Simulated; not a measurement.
Harmonic frequencies (cm⁻¹) at PBE0-D4/def2-TZVP from the program: 154, 397, 607, 718, 787, 829, 896, 928, 930, 977, 993, 1054, 1067, 1128, 1153, 1229, 1232, 1306, 1323, 1333, 1385, 1473, 1478, 1499, 1698, 3021, 3024, 3063, 3077, 3084, 3121, 3193, 3218.

Task: Which molecule is it?
A. `FC1C=CCC1`
B. `C1=CCCC1`
C. `C=CC1CC1`
D. `C=C=C(C)C`

Result: B.

Wall times of runs on species here: PBE0-D4/def2-TZVP vibrational analysis (4 runs), 2.7 to 7.9 min each. They ran on 4 threads of various AMD EPYC, Arm Neoverse and Intel Xeon processors. Shared hosts; development build.
